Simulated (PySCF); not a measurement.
Vertical ionisation from total energies

System: ethylene (C₂H₄), singlet, geometry from GFN2-xTB. Level: HF/6-31G run with PySCF. Sums are taken with unrounded values, so a last digit can differ.

Total energies at one geometry, open shells unrestricted:

| state | E (Eh) |
|---|---|
| charge +0, multiplicity 1 | -78.00437 |
| charge +1, multiplicity 2 | -77.67197 |
| charge +0, multiplicity 3 | -77.87389 |

The neutral's highest filled level lies at -10.23 eV.

Problem. Work out the vertical ionisation energy, the singlet-triplet gap and compare with the orbital energy.

Solution. IP = E(+1) - E(0) = 0.33241 Eh × 27.2114 eV/Eh = 9.05 eV. The triplet lies 0.13049 Eh = 3.55 eV above the singlet. The orbital estimate -ε(HOMO) = 10.23 eV lies 1.19 eV above this method's own energy difference, as frozen orbitals leave out the cation's relaxation. All are values of this method in this basis, for the states on which the SCF converged; none is measured.
